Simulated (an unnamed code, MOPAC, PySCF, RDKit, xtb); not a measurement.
Dimer: NH3 (SMILES N) (first 4 atoms) with C2H4 (SMILES C=C); geometry from B3LYP-D3(BJ)/def2-TZVP.
(charge 0, multiplicity 1):
```xyz
10

N      0.12296    -0.08712    -0.16612
H      0.32890     0.70779    -0.76038
H      0.72357    -0.84903    -0.45979
H     -0.83350    -0.36547    -0.35436
C     -0.43537    -0.30963     4.14032
C      0.35884     0.42376     3.37289
H     -1.12624    -1.02896     3.71566
H     -0.43108    -0.22507     5.22087
H      1.04712     1.14089     3.80679
H      0.35194     0.33549     2.29160
```

```json
[
 {"level": "MMFF94", "interaction energy (kcal/mol)": "0.21", "minus MP2/CBS(aug-cc-pVDZ, aug-cc-pVTZ) + ΔCCSD(T)/aug-cc-pVDZ": "1.47", "cost": "-"},
 {"level": "GFN-FF", "interaction energy (kcal/mol)": "-1.08", "minus MP2/CBS(aug-cc-pVDZ, aug-cc-pVTZ) + ΔCCSD(T)/aug-cc-pVDZ": "0.17", "cost": "-"},
 {"level": "PM3", "interaction energy (kcal/mol)": "-0.14", "minus MP2/CBS(aug-cc-pVDZ, aug-cc-pVTZ) + ΔCCSD(T)/aug-cc-pVDZ": "1.11", "cost": "-"},
 {"level": "GFN2-xTB", "interaction energy (kcal/mol)": "-1.39", "minus MP2/CBS(aug-cc-pVDZ, aug-cc-pVTZ) + ΔCCSD(T)/aug-cc-pVDZ": "-0.13", "cost": "-"},
 {"level": "HF/STO-3G (no counterpoise)", "interaction energy (kcal/mol)": "-1.07", "minus MP2/CBS(aug-cc-pVDZ, aug-cc-pVTZ) + ΔCCSD(T)/aug-cc-pVDZ": "0.19", "cost": "-"},
 {"level": "HF/6-31G*", "interaction energy (kcal/mol)": "-0.54", "minus MP2/CBS(aug-cc-pVDZ, aug-cc-pVTZ) + ΔCCSD(T)/aug-cc-pVDZ": "0.72", "cost": "-"},
 {"level": "SVWN5/def2-TZVPPD", "interaction energy (kcal/mol)": "-2.58", "minus MP2/CBS(aug-cc-pVDZ, aug-cc-pVTZ) + ΔCCSD(T)/aug-cc-pVDZ": "-1.32", "cost": "×0.7"},
 {"level": "PBE/def2-TZVPPD", "interaction energy (kcal/mol)": "-1.11", "minus MP2/CBS(aug-cc-pVDZ, aug-cc-pVTZ) + ΔCCSD(T)/aug-cc-pVDZ": "0.14", "cost": "×1"},
 {"level": "PBE-D3(BJ)/def2-TZVPPD", "interaction energy (kcal/mol)": "-1.62", "minus MP2/CBS(aug-cc-pVDZ, aug-cc-pVTZ) + ΔCCSD(T)/aug-cc-pVDZ": "-0.36", "cost": "×1"},
 {"level": "BLYP/def2-TZVPPD", "interaction energy (kcal/mol)": "-0.24", "minus MP2/CBS(aug-cc-pVDZ, aug-cc-pVTZ) + ΔCCSD(T)/aug-cc-pVDZ": "1.02", "cost": "×1"},
 {"level": "BLYP-D4/def2-TZVPPD", "interaction energy (kcal/mol)": "-1.12", "minus MP2/CBS(aug-cc-pVDZ, aug-cc-pVTZ) + ΔCCSD(T)/aug-cc-pVDZ": "0.14", "cost": "×1"},
 {"level": "BP86/6-31G* (no counterpoise)", "interaction energy (kcal/mol)": "-1.68", "minus MP2/CBS(aug-cc-pVDZ, aug-cc-pVTZ) + ΔCCSD(T)/aug-cc-pVDZ": "-0.43", "cost": "-"},
 {"level": "revPBE/def2-TZVPPD", "interaction energy (kcal/mol)": "-0.18", "minus MP2/CBS(aug-cc-pVDZ, aug-cc-pVTZ) + ΔCCSD(T)/aug-cc-pVDZ": "1.07", "cost": "×1"},
 {"level": "revPBE-D4/def2-TZVPPD", "interaction energy (kcal/mol)": "-1.17", "minus MP2/CBS(aug-cc-pVDZ, aug-cc-pVTZ) + ΔCCSD(T)/aug-cc-pVDZ": "0.09", "cost": "×1"},
 {"level": "r2SCAN-D3(BJ)/def2-TZVPPD", "interaction energy (kcal/mol)": "-1.10", "minus MP2/CBS(aug-cc-pVDZ, aug-cc-pVTZ) + ΔCCSD(T)/aug-cc-pVDZ": "0.15", "cost": "×1"},
 {"level": "r2SCAN-D4/def2-TZVPPD", "interaction energy (kcal/mol)": "-1.08", "minus MP2/CBS(aug-cc-pVDZ, aug-cc-pVTZ) + ΔCCSD(T)/aug-cc-pVDZ": "0.18", "cost": "×1"},
 {"level": "B97M-V/def2-TZVPPD", "interaction energy (kcal/mol)": "-1.33", "minus MP2/CBS(aug-cc-pVDZ, aug-cc-pVTZ) + ΔCCSD(T)/aug-cc-pVDZ": "-0.07", "cost": "×2"},
 {"level": "B3LYP/3-21G (no counterpoise)", "interaction energy (kcal/mol)": "-5.15", "minus MP2/CBS(aug-cc-pVDZ, aug-cc-pVTZ) + ΔCCSD(T)/aug-cc-pVDZ": "-3.90", "cost": "-"},
 {"level": "B3LYP/6-31G*", "interaction energy (kcal/mol)": "-1.09", "minus MP2/CBS(aug-cc-pVDZ, aug-cc-pVTZ) + ΔCCSD(T)/aug-cc-pVDZ": "0.16", "cost": "-"},
 {"level": "B3LYP/6-31G* (no counterpoise)", "interaction energy (kcal/mol)": "-1.90", "minus MP2/CBS(aug-cc-pVDZ, aug-cc-pVTZ) + ΔCCSD(T)/aug-cc-pVDZ": "-0.64", "cost": "-"},
 {"level": "B3LYP/6-311+G** (no counterpoise)", "interaction energy (kcal/mol)": "-1.21", "minus MP2/CBS(aug-cc-pVDZ, aug-cc-pVTZ) + ΔCCSD(T)/aug-cc-pVDZ": "0.05", "cost": "-"},
 {"level": "B3LYP/def2-TZVPPD", "interaction energy (kcal/mol)": "-0.57", "minus MP2/CBS(aug-cc-pVDZ, aug-cc-pVTZ) + ΔCCSD(T)/aug-cc-pVDZ": "0.68", "cost": "×1"},
 {"level": "B3LYP-D3(BJ)/def2-TZVPPD", "interaction energy (kcal/mol)": "-1.31", "minus MP2/CBS(aug-cc-pVDZ, aug-cc-pVTZ) + ΔCCSD(T)/aug-cc-pVDZ": "-0.05", "cost": "×1"},
 {"level": "B3LYP-D4/def2-TZVPPD", "interaction energy (kcal/mol)": "-1.30", "minus MP2/CBS(aug-cc-pVDZ, aug-cc-pVTZ) + ΔCCSD(T)/aug-cc-pVDZ": "-0.04", "cost": "×1"},
 {"level": "PBE0-D3(BJ)/def2-TZVPPD", "interaction energy (kcal/mol)": "-1.56", "minus MP2/CBS(aug-cc-pVDZ, aug-cc-pVTZ) + ΔCCSD(T)/aug-cc-pVDZ": "-0.30", "cost": "×2"},
 {"level": "BHLYP/def2-TZVPPD", "interaction energy (kcal/mol)": "-0.84", "minus MP2/CBS(aug-cc-pVDZ, aug-cc-pVTZ) + ΔCCSD(T)/aug-cc-pVDZ": "0.41", "cost": "×1"},
 {"level": "BHLYP-D4/def2-TZVPPD", "interaction energy (kcal/mol)": "-1.42", "minus MP2/CBS(aug-cc-pVDZ, aug-cc-pVTZ) + ΔCCSD(T)/aug-cc-pVDZ": "-0.16", "cost": "×1"},
 {"level": "M06-2X/def2-TZVPPD", "interaction energy (kcal/mol)": "-1.01", "minus MP2/CBS(aug-cc-pVDZ, aug-cc-pVTZ) + ΔCCSD(T)/aug-cc-pVDZ": "0.25", "cost": "-"},
 {"level": "CAM-B3LYP/def2-TZVPPD", "interaction energy (kcal/mol)": "-0.91", "minus MP2/CBS(aug-cc-pVDZ, aug-cc-pVTZ) + ΔCCSD(T)/aug-cc-pVDZ": "0.35", "cost": "×2"},
 {"level": "CAM-B3LYP-D3(BJ)/def2-TZVPPD", "interaction energy (kcal/mol)": "-1.39", "minus MP2/CBS(aug-cc-pVDZ, aug-cc-pVTZ) + ΔCCSD(T)/aug-cc-pVDZ": "-0.13", "cost": "×2"},
 {"level": "CAM-B3LYP-D4/def2-TZVPPD", "interaction energy (kcal/mol)": "-1.41", "minus MP2/CBS(aug-cc-pVDZ, aug-cc-pVTZ) + ΔCCSD(T)/aug-cc-pVDZ": "-0.15", "cost": "×2"},
 {"level": "wB97M-V/def2-TZVPPD", "interaction energy (kcal/mol)": "-1.22", "minus MP2/CBS(aug-cc-pVDZ, aug-cc-pVTZ) + ΔCCSD(T)/aug-cc-pVDZ": "0.03", "cost": "×3"},
 {"level": "B2PLYP/def2-TZVPPD", "interaction energy (kcal/mol)": "-0.83", "minus MP2/CBS(aug-cc-pVDZ, aug-cc-pVTZ) + ΔCCSD(T)/aug-cc-pVDZ": "0.43", "cost": "×2"},
 {"level": "B2PLYP-D3(BJ)/def2-TZVPPD", "interaction energy (kcal/mol)": "-1.20", "minus MP2/CBS(aug-cc-pVDZ, aug-cc-pVTZ) + ΔCCSD(T)/aug-cc-pVDZ": "0.06", "cost": "×2"},
 {"level": "B2PLYP-D4/def2-TZVPPD", "interaction energy (kcal/mol)": "-1.21", "minus MP2/CBS(aug-cc-pVDZ, aug-cc-pVTZ) + ΔCCSD(T)/aug-cc-pVDZ": "0.05", "cost": "×2"},
 {"level": "MP2/6-31G*", "interaction energy (kcal/mol)": "-0.96", "minus MP2/CBS(aug-cc-pVDZ, aug-cc-pVTZ) + ΔCCSD(T)/aug-cc-pVDZ": "0.29", "cost": "-"},
 {"level": "MP2/aug-cc-pVDZ", "interaction energy (kcal/mol)": "-1.00", "minus MP2/CBS(aug-cc-pVDZ, aug-cc-pVTZ) + ΔCCSD(T)/aug-cc-pVDZ": "0.26", "cost": "-"},
 {"level": "SCS-MP2/aug-cc-pVDZ", "interaction energy (kcal/mol)": "-0.68", "minus MP2/CBS(aug-cc-pVDZ, aug-cc-pVTZ) + ΔCCSD(T)/aug-cc-pVDZ": "0.58", "cost": "-"},
 {"level": "SCS-MP2/aug-cc-pVTZ", "interaction energy (kcal/mol)": "-0.84", "minus MP2/CBS(aug-cc-pVDZ, aug-cc-pVTZ) + ΔCCSD(T)/aug-cc-pVDZ": "0.41", "cost": "-"},
 {"level": "MP2/CBS(aug-cc-pVDZ, aug-cc-pVTZ) + ΔCCSD(T)/aug-cc-pVDZ", "interaction energy (kcal/mol)": "-1.26", "minus MP2/CBS(aug-cc-pVDZ, aug-cc-pVTZ) + ΔCCSD(T)/aug-cc-pVDZ": "0.00", "cost": "×5"}
]
```

 The comparison column counts from a level with limits of its own.

The rows run from -5.15 (B3LYP/3-21G (no counterpoise)) to 0.21 kcal/mol (MMFF94). The dispersion term adds -0.51 in PBE-D3(BJ), -0.88 in BLYP-D4, -0.99 in revPBE-D4. The 11 functionals in def2-TZVPPD without D3 or D4 span 2.39, from SVWN5 to revPBE.

Monomers are frozen at their geometry in the pair; levels with a basis set take the counterpoise correction. Rows marked so take none.

Frozen-core correlation. CBS: X⁻³ extrapolation of the correlation energy, Hartree–Fock from the larger set. Rows in 3-21G, 6-311+G**, 6-31G*, STO-3G carry no dispersion term and start afresh at each structure (6-31G* with six Cartesian d functions). MP2/6-31G* freezes PySCF's default core. The state that PM3 reach isn't checked.

Programs: the unnamed code with Gaussian orbitals; MOPAC for PM3 (differences of heats of formation); PySCF for 3-21G rows, 6-311+G** rows, 6-31G* rows, M06-2X, STO-3G rows, the dispersion terms; RDKit for the force fields; xtb for the GFN methods.

Costs are rough ratios of core time to PBE/def2-TZVPPD (about 6 s over the structures, on one shared machine); a dash marks a level with no comparable run of its own.
